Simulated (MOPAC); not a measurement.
**PM6-DH2 (COSMO dmf) run of C3H7N (SMILES C=NCC)**

Aim: the energy difference between two shapes of C3H7N at PM6-DH2 (COSMO dmf), from 2 runs. 

The results are computed with MOPAC 23.2.5.

10 further runs of the same task are left out: 4 that didn't finish, 6 set aside as unsound or not needed.

### Step 1. The structure to begin with

C3H7N has 11 atoms, charge 0, and is taken as a singlet. SMILES: `C=NCC`. The coordinates come from a GFN2-xTB relaxation. This is one conformer, not always the lowest.

Bond lengths: C1–N2 1.249 Å, N2–C3 1.432 Å, C3–C4 1.527 Å, C1–H5 1.080 Å, C1–H6 1.098 Å, C3–H7 1.104 Å, C3–H8 1.095 Å, C4–H9 1.088 Å, C4–H10 1.086 Å, C4–H11 1.087 Å. Some angles: C1–N2–C3 120.6°, N2–C3–C4 109.5°, N2–C1–H5 118.7°, N2–C1–H6 124.5°, N2–C3–H7 112.5°, N2–C3–H8 106.7°, C4–C3–H7 110.3°, C4–C3–H8 109.0°, C3–C4–H9 110.2°, C3–C4–H10 109.7°.

### Step 2. Energy and one-electron properties at PM6-DH2 (COSMO dmf)

calc.mop

```
PM6-DH2 ESP EPS=37.2 ENPART 1SCF BONDS BONDS THREADS=1 AUX(PRECISION=6)
C3H7N
C=NCC
C     -0.767060 1     1.736440 1     0.337230 1
N     -0.699650 1     0.713610 1    -0.376600 1
C     -0.303720 1    -0.542640 1     0.186290 1
C      0.929870 1    -1.062690 1    -0.547780 1
H     -1.060970 1     2.669230 1    -0.120600 1
H     -0.550010 1     1.759200 1     1.413680 1
H     -0.105210 1    -0.475740 1     1.269790 1
H     -1.134750 1    -1.236450 1     0.023240 1
H      1.773310 1    -0.396130 1    -0.383030 1
H      0.729530 1    -1.109880 1    -1.614560 1
H      1.188650 1    -2.054960 1    -0.187650 1
```

Command:

```
$ mopac calc.mop
```

calc.out:

```text
MOPAC v23.2.5
PM6-DH2 CALCULATION RESULTS
[...]
           Empirical Formula: C3 H7 N  =    11 atoms
      MOLECULAR POINT GROUP   :   C1
[...]
     SCF FIELD WAS ACHIEVED
[...]
          FINAL HEAT OF FORMATION =         13.79177 KCAL/MOL =      57.70478 KJ/MOL
          VAN DER WAALS AREA      =        107.50 SQUARE ANGSTROMS
          DIELECTRIC ENERGY       =         -0.25348 EV
          COSMO AREA              =        107.50 SQUARE ANGSTROMS
          COSMO VOLUME            =         90.91 CUBIC ANGSTROMS
          IONIZATION POTENTIAL    =         10.051611 EV
          HOMO LUMO ENERGIES (EV) =        -10.052  0.860
          NO. OF FILLED LEVELS    =         12
          MOLECULAR WEIGHT        =         57.0950         POINT GROUP:  C1
[...]
                             CARTESIAN COORDINATES
   1    C       -0.767060000     1.736440000     0.337230000
   2    N       -0.699650000     0.713610000    -0.376600000
   3    C       -0.303720000    -0.542640000     0.186290000
   4    C        0.929870000    -1.062690000    -0.547780000
   5    H       -1.060970000     2.669230000    -0.120600000
   6    H       -0.550010000     1.759200000     1.413680000
   7    H       -0.105210000    -0.475740000     1.269790000
   8    H       -1.134750000    -1.236450000     0.023240000
   9    H        1.773310000    -0.396130000    -0.383030000
  10    H        0.729530000    -1.109880000    -1.614560000
  11    H        1.188650000    -2.054960000    -0.187650000
           Empirical Formula: C3 H7 N  =    11 atoms
[...]
              NET ATOMIC CHARGES AND DIPOLE CONTRIBUTIONS
  ATOM NO.   TYPE          CHARGE      No. of ELECS.   s-Pop       p-Pop
    1          C          -0.141576        4.1416     1.12709     3.01448
    2          N          -0.331183        5.3312     1.68465     3.64654
    3          C          -0.147513        4.1475     1.07988     3.06763
    4          C          -0.468260        4.4683     1.08238     3.38588
    5          H           0.173847        0.8262     0.82615
    6          H           0.147852        0.8521     0.85215
    7          H           0.131401        0.8686     0.86860
    8          H           0.154839        0.8452     0.84516
    9          H           0.158897        0.8411     0.84110
   10          H           0.161782        0.8382     0.83822
   11          H           0.159913        0.8401     0.84009
 DIPOLE           X         Y         Z       TOTAL
 POINT-CHG.     0.405    -0.026     1.501     1.554
 HYBRID         0.189    -0.006     0.804     0.826
 SUM            0.594    -0.032     2.304     2.380
[...]
 * JOB ENDED NORMALLY *
[...]
```

Wall time 0.06 s (1 thread of Intel Xeon 6975P-C (Granite Rapids), shared host).

Atomic charges (e):

```csv
atom,program's own,ESP
C1,-0.142,-0.177
N2,-0.331,-0.411
C3,-0.148,-0.002
C4,-0.468,-0.814
H5,+0.174,+0.194
H6,+0.148,+0.183
H7,+0.131,+0.126
H8,+0.155,+0.153
H9,+0.159,+0.269
H10,+0.162,+0.248
H11,+0.160,+0.230
```

### Step 3. The distorted shape, same level

job.mop

```
PM6-DH2 1SCF SINGLET BONDS EPS=37.2 ESP ENPART BONDS THREADS=1 AUX(PRECISION=6)

C=NCC
C -0.797644 1 1.714841 1 0.353479 1
N -0.730599 1 0.725352 1 -0.383249 1
C -0.306862 1 -0.553908 1 0.184247 1
C 0.913256 1 -1.081136 1 -0.526634 1
H -1.073291 1 2.665590 1 -0.118347 1
H -0.522290 1 1.763591 1 1.426189 1
H -0.131040 1 -0.482737 1 1.262017 1
H -1.143670 1 -1.247864 1 -0.011828 1
H 1.771065 1 -0.372900 1 -0.376126 1
H 0.708911 1 -1.132031 1 -1.624070 1
H 1.211948 1 -2.032474 1 -0.162472 1
```

Command:

```
$ mopac job.mop
```

job.out:

```text
MOPAC v23.2.5
PM6-DH2 CALCULATION RESULTS
[...]
           Empirical Formula: C3 H7 N  =    11 atoms
      MOLECULAR POINT GROUP   :   C1
[...]
     SCF FIELD WAS ACHIEVED
[...]
          FINAL HEAT OF FORMATION =         15.11048 KCAL/MOL =      63.22224 KJ/MOL
          VAN DER WAALS AREA      =        106.66 SQUARE ANGSTROMS
          DIELECTRIC ENERGY       =         -0.24889 EV
          COSMO AREA              =        106.66 SQUARE ANGSTROMS
          COSMO VOLUME            =         90.26 CUBIC ANGSTROMS
          IONIZATION POTENTIAL    =         10.089791 EV
          HOMO LUMO ENERGIES (EV) =        -10.090  0.942
          NO. OF FILLED LEVELS    =         12
          MOLECULAR WEIGHT        =         57.0950         POINT GROUP:  C1
[...]
                             CARTESIAN COORDINATES
   1    C       -0.797644000     1.714841000     0.353479000
   2    N       -0.730599000     0.725352000    -0.383249000
   3    C       -0.306862000    -0.553908000     0.184247000
   4    C        0.913256000    -1.081136000    -0.526634000
   5    H       -1.073291000     2.665590000    -0.118347000
   6    H       -0.522290000     1.763591000     1.426189000
   7    H       -0.131040000    -0.482737000     1.262017000
   8    H       -1.143670000    -1.247864000    -0.011828000
   9    H        1.771065000    -0.372900000    -0.376126000
  10    H        0.708911000    -1.132031000    -1.624070000
  11    H        1.211948000    -2.032474000    -0.162472000
           Empirical Formula: C3 H7 N  =    11 atoms
[...]
              NET ATOMIC CHARGES AND DIPOLE CONTRIBUTIONS
  ATOM NO.   TYPE          CHARGE      No. of ELECS.   s-Pop       p-Pop
    1          C          -0.147692        4.1477     1.12824     3.01946
    2          N          -0.329282        5.3293     1.69305     3.63623
    3          C          -0.146515        4.1465     1.08175     3.06477
    4          C          -0.476677        4.4767     1.08389     3.39279
    5          H           0.176300        0.8237     0.82370
    6          H           0.152965        0.8470     0.84703
    7          H           0.130901        0.8691     0.86910
    8          H           0.153352        0.8466     0.84665
    9          H           0.162804        0.8372     0.83720
   10          H           0.167016        0.8330     0.83298
   11          H           0.156826        0.8432     0.84317
 DIPOLE           X         Y         Z       TOTAL
 POINT-CHG.     0.496     0.101     1.445     1.531
 HYBRID         0.230    -0.010     0.789     0.822
 SUM            0.725     0.091     2.234     2.350
[...]
 * JOB ENDED NORMALLY *
[...]
```

It took 0.06 s on 1 thread of Intel Xeon 6975P-C (Granite Rapids), shared host.

Atomic charges (e):

```csv
atom,program's own,ESP
C1,-0.148,-0.205
N2,-0.329,-0.400
C3,-0.147,+0.013
C4,-0.477,-0.804
H5,+0.176,+0.200
H6,+0.153,+0.196
H7,+0.131,+0.120
H8,+0.153,+0.145
H9,+0.163,+0.263
H10,+0.167,+0.245
H11,+0.157,+0.227
```

### Step 4. Summary of results

Level: PM6-DH2 (COSMO dmf).

```
                              quantity          value
            first shape: dipole moment         2.38 D
              first shape: HOMO energy      -10.05 eV
              first shape: LUMO energy        0.86 eV
            first shape: HOMO–LUMO gap       10.91 eV
        first shape: heat of formation  13.8 kcal/mol
        distorted shape: dipole moment         2.35 D
          distorted shape: HOMO energy      -10.09 eV
          distorted shape: LUMO energy        0.94 eV
        distorted shape: HOMO–LUMO gap       11.03 eV
    distorted shape: heat of formation  15.1 kcal/mol
energy change with the atoms displaced       0.057 eV
```

In words: With the atoms displaced the energy rises by 0.06 eV (5.5 kJ/mol). The first shape isn't relaxed at this level, so the change isn't measured from a minimum.
